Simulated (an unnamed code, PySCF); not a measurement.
This unnamed-code input computes a CCSD(T)/cc-pVDZ energy:

Unnamed-code input:
```yaml
crystal:
  periodic: [false, false, false]
  atoms:
    - {symbol: C, position_ang: [-0.00009993, -0.00095442, 0.31517980]}
    - {symbol: C, position_ang: [-0.01085219, -0.76561157, -0.93063144]}
    - {symbol: C, position_ang: [0.01144086, 0.77123367, -0.92597056]}
    - {symbol: C, position_ang: [-0.00051703, -0.00493794, 1.63067274]}
    - {symbol: H, position_ang: [-0.92882004, -1.25538122, -1.23503907]}
    - {symbol: H, position_ang: [0.89268877, -1.28180502, -1.23454154]}
    - {symbol: H, position_ang: [0.92960062, 1.26283615, -1.22682425]}
    - {symbol: H, position_ang: [-0.89190819, 1.28925995, -1.22732177]}
    - {symbol: H, position_ang: [-0.01412041, -0.93212254, 2.19130493]}
    - {symbol: H, position_ang: [0.01272905, 0.91883428, 2.19691844]}
basis:
  gaussian:
    orbitals: cc-pVDZ
magnetization: {spin_polarized: false}
correlation: {method: ccsd_t, electrons: outside_noble_gas}
```

Problem. Write an input for the same energy in PySCF and say what it gives.

Solution. 
```python
from pyscf import gto, scf, mp, cc as ccmod

mol = gto.M(
    atom='''
    C    -0.00009993   -0.00095442    0.31517980
    C    -0.01085219   -0.76561157   -0.93063144
    C     0.01144086    0.77123367   -0.92597056
    C    -0.00051703   -0.00493794    1.63067274
    H    -0.92882004   -1.25538122   -1.23503907
    H     0.89268877   -1.28180502   -1.23454154
    H     0.92960062    1.26283615   -1.22682425
    H    -0.89190819    1.28925995   -1.22732177
    H    -0.01412041   -0.93212254    2.19130493
    H     0.01272905    0.91883428    2.19691844
    ''',
    basis='cc-pvdz',
    charge=0,
    spin=0,
    verbose=4,
)

mf = scf.RHF(mol)
mf.conv_tol = 1e-10
mf.max_cycle = 100
mf.kernel()
mp2 = mp.MP2(mf, frozen=4).run()
cc = ccmod.CCSD(mf, frozen=4)
cc.max_cycle = 100
cc.kernel()
et = cc.ccsd_t()
print(f'E(CCSD(T)) = {cc.e_tot + et:.9f}')
```
It gives -155.50357 Eh, and the unnamed code -155.50357 Eh, a difference of 0.00 mEh.
